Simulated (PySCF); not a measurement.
Compound: N-methylpropionamide, C₄H₉NO.
Numbering: `[CH3:1][CH2:2][C:3](=[O:4])[NH:5][CH3:6]` (hydrogens: H7, H8, H9 on C1; H10, H11 on C2; H12 on N5; H13, H14, H15 on C6)

Computed geometry: GFN2-xTB, gas phase.

(1) Give the optimised bond lengths and angles.

Results:

(1) 
```csv
bond,length (bohr)
C1–C2,2.877
C2–C3,2.878
C3=O4,2.288
C3–N5,2.562
N5–C6,2.725
"C1–H7, C1–H8, C1–H9",2.054
"C2–H10, C2–H11",2.066
N5–H12,1.903
"C6–H13, C6–H14, C6–H15",2.061
```

Bonds in one row agree within 0.02 bohr and their mean is given. A selection of angles:
```csv
angle,degrees
C2–C1–H7,110.6
C2–C1–H8,110.1
H7–C1–H8,109.1
H8–C1–H9,107.9
C1–C2–C3,111.4
C1–C2–H10,110.3
C3–C2–H10,108.5
H10–C2–H11,108.0
C2–C3–O4,124.1
C2–C3–N5,113.2
O4–C3–N5,122.7
C3–N5–C6,122.6
C3–N5–H12,119.7
C6–N5–H12,117.7
N5–C6–H13,110.9
N5–C6–H15,107.1
H13–C6–H14,109.2
```

Dihedral angles: C1–C2–C3–O4 0° (synperiplanar); C2–C3–N5–C6 180° (antiperiplanar).

The C–N distances run from 1.356 Å (C3–N5, drawn single) to 1.442 Å (N5–C6, drawn single), a spread of 0.086 Å. N5 (amide nitrogen) is planar (angles 122.6°, 119.7° and 117.7°, sum 360.0°, 0.00 Å off the plane of its three neighbours). Of the pairs four or more bonds apart, O4···H15 is among the closest relative to their van der Waals radii: 2.32 Å, 85 % of the sum of Bondi's values. The 6 heavy atoms lie in one plane (0.001 Å rms).

Point group: Cs (every atom within 0.08 Å of its image). GFN2-xTB frequencies: not computed here. The numbers are those of one conformer.

Timing: the B3LYP/pcJ-1 indirect spin-spin coupling run behind this (15 atoms in its input) took 28 s of wall time on one thread (processor not recorded).
